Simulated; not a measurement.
Program: an electronic-structure code. Geometries: PBE0-D4/def2-TZVP. ΔE: electronic, gas phase. CCSD(T)/CBS is the MP2 limit (def2-TZVPP, def2-QZVPP) plus CCSD(T) − MP2 in def2-TZVPP, frozen cores. DFT in def2-TZVPP. B3LYP here is the variant with VWN-RPA as its local correlation; programs differ in this. HSE06 is defined as in plane-wave codes.

`CC1C=C1F` → `C=C1CC1F`  (isomerisation)

| level | ΔE (kJ/mol) | difference from CCSD(T)/CBS |
| --- | --- | --- |
| LDA (SPW92) | -63.7 | 1.3 |
| PBE-D4 | -63.5 | 1.5 |
| revPBE-D4 | -63.0 | 2.0 |
| BLYP-D4 | -68.0 | -3.0 |
| B97M-V | -67.5 | -2.5 |
| B3LYP-D4 | -70.4 | -5.4 |
| r2SCANh-D4 | -68.7 | -3.7 |
| r2SCAN0-D4 | -68.9 | -3.9 |
| HSE06-D4 | -66.3 | -1.3 |
| BHLYP-D4 | -74.1 | -9.1 |
| CAM-B3LYP-D4 | -71.1 | -6.1 |
| ωB97X-V | -67.5 | -2.5 |
| ωB97M-V | -67.2 | -2.2 |
| B2PLYP | -66.3 | -1.3 |
| PBE | -63.5 | 1.5 |
| revPBE | -62.7 | 2.3 |
| BLYP | -68.0 | -3.0 |
| r2SCAN | -68.4 | -3.4 |
| PBE0 | -66.2 | -1.2 |
| B3LYP | -70.3 | -5.3 |
| r2SCANh | -68.7 | -3.7 |
| r2SCAN0 | -68.9 | -3.9 |
| HSE06 | -66.3 | -1.3 |
| BHLYP | -74.1 | -9.1 |
| CAM-B3LYP | -71.1 | -6.1 |
| LC-ωPBE | -65.4 | -0.4 |
| RPA@PBE/def2-TZVPP | -62.2 | 2.8 |
| HF/def2-SVP | -77.0 | -12.0 |
| MP2/def2-SVP | -51.5 | 13.5 |
| CCSD/def2-SVP | -62.0 | 3.0 |
| CCSD(T)/def2-SVP | -59.1 | 5.9 |
| HF/def2-TZVPP | -77.2 | -12.2 |
| MP2/def2-TZVPP | -58.3 | 6.7 |
| SCS-MP2/def2-TZVPP | -60.8 | 4.2 |
| CCSD/def2-TZVPP | -67.0 | -2.0 |
| HF/def2-QZVPP | -76.8 | -11.8 |
| MP2/def2-QZVPP | -58.4 | 6.6 |
| SCS-MP2/def2-QZVPP | -60.9 | 4.1 |
| MP2/CBS(def2) | -58.7 | 6.3 |
| CCSD/CBS(def2) | -67.5 | -2.5 |
| CCSD(T)/CBS | -65.0 | 0 |

Largest T1 diagnostic among the species: 0.011.

At CCSD(T), def2-SVP lies +5.9 kJ/mol from the extrapolated value and def2-TZVPP +0.5 kJ/mol. Leaving LDA and LC-ωPBE aside and taking each functional with its dispersion term where it has one, the values spread over 11.1 kJ/mol, from BHLYP-D4 to revPBE-D4.

CCSD(T)/CBS has its own doubt, a few kJ/mol and more with outer-core shells, so smaller differences from it don't rank the levels.

Wall times of runs on species here (10 atoms): revPBE-D4/def2-TZVPP single point (2 runs), 2.8 to 3.3 s each; LC-wPBE/def2-TZVPP single point (2 runs), 3.1 to 4.2 s each; r2SCAN0-D4/def2-TZVPP single point (2 runs), 5.5 to 6.5 s each; CCSD(T)/def2-SVP single point (2 runs), 6 to 8 s each; MP2/def2-QZVPP single point (2 runs), 27 to 38 s each; PBE0-D4/def2-TZVP vibrational analysis (2 runs), 2.9 to 4.7 min each. They ran on 2 threads of Arm Neoverse V1 or Intel Xeon Platinum 8259CL. The hosts were shared, so the times are rough. The program was a development build.
